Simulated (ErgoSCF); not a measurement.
# CH4O (methanol) at 5 levels

We compute a comparison of 5 runs (HF/def2-SVP, HF/aug-cc-pVDZ, HF/def2-TZVP, PBE0/def2-SVP, PBE/6-311+G**) of CH4O (methanol). 

The calculation is run with ErgoSCF 3.8.

**1. The molecule**

The species is CH4O (6 atoms), meant as a singlet with charge 0. As SMILES, `CO`. The shape is that of a PBE0-D4/def2-TZVP optimisation.

Bond lengths: C1–O2 1.409 Å, C1–H3 1.090 Å, C1–H4 1.097 Å, C1–H5 1.097 Å, O2–H6 0.959 Å. Angles: C1–O2–H6 108.5°, O2–C1–H3 107.0°, O2–C1–H4 112.4°, O2–C1–H5 112.4°, H3–C1–H4 108.1°, H3–C1–H5 108.1°, H4–C1–H5 108.6°.

**2. The energy at HF/def2-SVP (run 1)**

Contents of input.xyz:

```xyz
6

C     -0.088400    -0.207400    -0.275700
O     -0.165000     0.316500     1.030100
H     -0.864700    -0.968400    -0.360900
H      0.878800    -0.683600    -0.479200
H     -0.272700     0.554400    -1.043400
H      0.512100     0.988500     1.129100
```

Contents of job.ego:

```
# CH4O, HF
set_nthreads(1)
molecule "input.xyz"
scf.use_diagonalization = 1
basis = "def2-SVP"
scf.max_number_of_iterations = 120
scf.output_mulliken_pop = 1
tmpdir = "."
run "HF"
```

The basis set def2-SVP is read from a file made from the Basis Set Exchange's data (not shown).

Launch:

```
$ ergo job.ego
```

The program printed:

```text
[...]
INSC SCF_general constructor, number of basis functions: 48
[...]
INSC Energy   1 =        -37.72299732202
[...]
INDE E_LUMO =          0.17832492749
[...]
INSC Energy  14 =       -114.95430883644  ( diff     -0.000000000000483 )
[...]
RESC CONVERGED after  14 iterations.
RESC FINAL ENERGY:       -114.95430883644
[...]
INSC SCF: dipole_moment_x [atomic units] =       0.48102738
INSC SCF: dipole_moment_y [atomic units] =       0.20833878
INSC SCF: dipole_moment_z [atomic units] =      -0.51991976
[...]
```

Wall time 3.9 s (1 thread of Arm Neoverse V2, shared host); peak memory 0.26 GiB.

**3. A single-point energy at HF/aug-cc-pVDZ (run 2)**

Contents of job.ego:

```
set_nthreads(1)
molecule_inline
C  -0.16705179 -0.39192920 -0.52099749
O  -0.31180481 0.59809832 1.94660688
H  -1.63404618 -1.83001078 -0.68200216
H  1.66069132 -1.29181678 -0.90555676
H  -0.51532831 1.04766416 -1.97174024
H  0.96772875 1.86799427 2.13368977
EOF
basis = "aug-cc-pVDZ"
scf.max_number_of_iterations = 120
tmpdir = "."
scf.output_mulliken_pop = 1
scf.use_diagonalization = 1
run "HF"
```

The basis set aug-cc-pVDZ is read from a file made from the Basis Set Exchange's data (not shown).

Launch:

```
$ ergo < job.ego
```

The program printed:

```text
[...]
INSC SCF_general constructor, number of basis functions: 82
[...]
INSC Energy   1 =        -30.39560752640
[...]
INDE E_LUMO =          0.03454665422
[...]
INSC Energy  17 =       -115.06172306188  ( diff     -0.000000000004292 )
[...]
RESC CONVERGED after  17 iterations.
RESC FINAL ENERGY:       -115.06172306188
[...]
INSC SCF: dipole_moment_x [atomic units] =       0.45542152
INSC SCF: dipole_moment_y [atomic units] =       0.19867969
INSC SCF: dipole_moment_z [atomic units] =      -0.48917482
[...]
```

Run time: 28 s. Hardware: 1 thread of Arm Neoverse V2, shared host; peak memory 0.26 GiB.

Runs 3 to 4 aren't shown in full; the table further down has their settings and results.

**4. A single-point energy at PBE/6-311+G(d,p) (run 5)**

input.xyz is that of step 2.

Contents of ergo.in:

```
set_nthreads(1)
scf.output_mulliken_pop = 1
scf.use_diagonalization = 1
spin_polarization = 0
tmpdir = "."
scf.max_number_of_iterations = 120
XC.sparse_mode = 0
charge = 0
basis = "6-311+G**"
XC.radint = 1e-11
XC.angint = 41
molecule "input.xyz"
run "PBE"
```

The basis set 6-311+G** is read from a file made from the Basis Set Exchange's data (not shown).

Launch:

```
$ ergo ergo.in
```

The program printed:

```text
[...]
INDF Weighted mixed functional:
[...]
INSC Energy   1 =        -47.47310625818
[...]
INDE E_LUMO =         -0.01557596540
[...]
INSC Energy  14 =       -115.61879760869  ( diff     -0.000000000001194 )
[...]
RESC CONVERGED after  14 iterations.
RESC FINAL ENERGY:       -115.61879760869
[...]
INSC SCF: dipole_moment_x [atomic units] =       0.46794972
INSC SCF: dipole_moment_y [atomic units] =       0.21235270
INSC SCF: dipole_moment_z [atomic units] =      -0.48446691
[...]
```

Wall time 5.7 s (1 thread of Arm Neoverse V2, shared host); peak memory 0.26 GiB.

**5. The series**

```
run           level  integration grid  radint  energy (Eh)  dipole moment (D)  wall time
  1     HF/def2-SVP                 –       –  -114.954309               1.88      3.9 s
  2  HF/aug-cc-pVDZ                 –       –  -115.061723               1.77       28 s
  3    HF/def2-TZVP                 –       –  -115.092385               1.81       31 s
  4   PBE0/def2-SVP             Turbo   1e-11  -115.498357               1.67      6.3 s
  5   PBE/6-311+G**             Turbo   1e-11  -115.618798               1.80      5.7 s
```

**6. What came out**

```
            quantity          value
 run 5: total energy  -115.61880 Eh
run 5: dipole moment         1.80 D
```

What this shows: The dipole moment (its size) runs from 1.67 D (PBE0/def2-SVP) to 1.88 D (HF/def2-SVP). Totals of different functionals can't be ranked against each other. All runs together took 75 s, the longest 31 s.
